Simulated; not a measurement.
Born–Oppenheimer molecular dynamics of CO + H2 (4 atoms, charge 0, multiplicity 1). It goes on from the last frame of an earlier run, with new velocities.

The calculation used RKS B3LYP-D4/def2-SVP.

| Item | Value |
| --- | --- |
| ensemble | NVE (velocity Verlet) |
| time step | 0.5 fs |
| steps asked | 400 |
| starting velocities drawn for | 300 K |
| seed | 7811 |

Frames 10 fs apart, positions in Å, forces in eV/Å.

Velocities at 15.0 fs (Å/ps):

```
C -1.03 -0.41 3.01
O 1.05 0.30 -4.04
H -14.04 -8.95 23.68
H 9.60 8.99 4.53
```

```xyz
4
Properties=species:S:1:pos:R:3:forces:R:3 time_fs=15.0 energy_less_start_eV=0.003 T=289
C 0.319 -0.234 -1.504 -0.04 0.57 -1.70
O 0.292 0.130 -2.590 0.04 -0.57 1.70
H -0.910 0.641 3.104 0.13 0.00 0.34
H -0.640 0.646 3.827 -0.13 0.00 -0.34
4
Properties=species:S:1:pos:R:3:forces:R:3 time_fs=25.0 energy_less_start_eV=0.019 T=227
C 0.307 -0.219 -1.531 0.01 -0.87 2.71
O 0.303 0.118 -2.587 -0.01 0.87 -2.71
H -1.044 0.554 3.340 -0.28 -0.10 -0.31
H -0.550 0.733 3.873 0.28 0.10 0.31
4
Properties=species:S:1:pos:R:3:forces:R:3 time_fs=35.0 energy_less_start_eV=-0.008 T=331
C 0.296 -0.216 -1.523 0.01 0.25 -0.84
O 0.315 0.116 -2.611 -0.01 -0.25 0.84
H -1.139 0.480 3.613 0.17 0.09 0.07
H -0.499 0.807 3.881 -0.17 -0.09 -0.07
4
Properties=species:S:1:pos:R:3:forces:R:3 time_fs=45.0 energy_less_start_eV=0.009 T=267
C 0.284 -0.208 -1.525 0.07 0.56 -1.93
O 0.326 0.110 -2.627 -0.07 -0.56 1.93
H -1.168 0.439 3.917 0.40 0.25 -0.04
H -0.513 0.849 3.859 -0.40 -0.25 0.04
4
Properties=species:S:1:pos:R:3:forces:R:3 time_fs=55.0 energy_less_start_eV=0.017 T=237
C 0.273 -0.194 -1.554 -0.16 -0.72 2.64
O 0.337 0.099 -2.623 0.16 0.72 -2.64
H -1.122 0.445 4.213 -0.25 -0.19 0.18
H -0.602 0.843 3.845 0.25 0.19 -0.18
4
Properties=species:S:1:pos:R:3:forces:R:3 time_fs=65.0 energy_less_start_eV=-0.011 T=342
C 0.261 -0.189 -1.549 0.04 0.14 -0.54
O 0.349 0.095 -2.644 -0.04 -0.14 0.54
H -1.037 0.482 4.479 0.02 0.02 -0.03
H -0.731 0.805 3.860 -0.02 -0.02 0.03
4
Properties=species:S:1:pos:R:3:forces:R:3 time_fs=75.0 energy_less_start_eV=0.013 T=251
C 0.249 -0.181 -1.550 0.21 0.52 -2.12
O 0.361 0.089 -2.661 -0.21 -0.52 2.12
H -0.920 0.553 4.688 0.02 0.13 -0.53
H -0.892 0.734 3.932 -0.02 -0.13 0.53
4
Properties=species:S:1:pos:R:3:forces:R:3 time_fs=85.0 energy_less_start_eV=0.012 T=252
C 0.240 -0.167 -1.580 -0.30 -0.57 2.50
O 0.371 0.079 -2.656 0.30 0.57 -2.50
H -0.800 0.646 4.805 0.08 0.00 0.22
H -1.055 0.641 4.095 -0.08 0.00 -0.23
4
Properties=species:S:1:pos:R:3:forces:R:3 time_fs=95.0 energy_less_start_eV=-0.012 T=344
C 0.227 -0.160 -1.579 0.03 0.05 -0.23
O 0.383 0.074 -2.675 -0.03 -0.05 0.23
H -0.705 0.737 4.864 0.09 0.03 0.10
H -1.193 0.549 4.317 -0.09 -0.03 -0.10
4
Properties=species:S:1:pos:R:3:forces:R:3 time_fs=105.0 energy_less_start_eV=0.017 T=236
C 0.214 -0.152 -1.579 0.37 0.45 -2.27
O 0.396 0.068 -2.693 -0.37 -0.45 2.27
H -0.652 0.814 4.873 -0.46 -0.25 -0.21
H -1.290 0.472 4.588 0.46 0.25 0.21
4
Properties=species:S:1:pos:R:3:forces:R:3 time_fs=115.0 energy_less_start_eV=0.009 T=266
C 0.206 -0.139 -1.610 -0.42 -0.42 2.31
O 0.404 0.058 -2.687 0.42 0.42 -2.31
H -0.675 0.849 4.848 0.07 0.04 -0.01
H -1.309 0.435 4.894 -0.07 -0.04 0.00
4
Properties=species:S:1:pos:R:3:forces:R:3 time_fs=125.0 energy_less_start_eV=-0.011 T=341
C 0.193 -0.131 -1.612 -0.02 -0.02 0.10
O 0.416 0.052 -2.704 0.02 0.02 -0.10
H -0.755 0.847 4.830 0.20 0.16 -0.14
H -1.273 0.437 5.191 -0.20 -0.16 0.14
```

Of the whole run (200 fs, mean temperature of the second half 281 K): The conserved energy stayed within 0.082 meV per atom of its start (net change 0.0028 meV per atom), so the integration is sound. A run of 0.2 ps of so small a system gives no equilibrium averages.

Run time: 110 s on 1 thread of Intel(R) Xeon(R) Platinum 8488C (Sapphire Rapids), with other jobs on the host, peak memory 0.1 GiB.
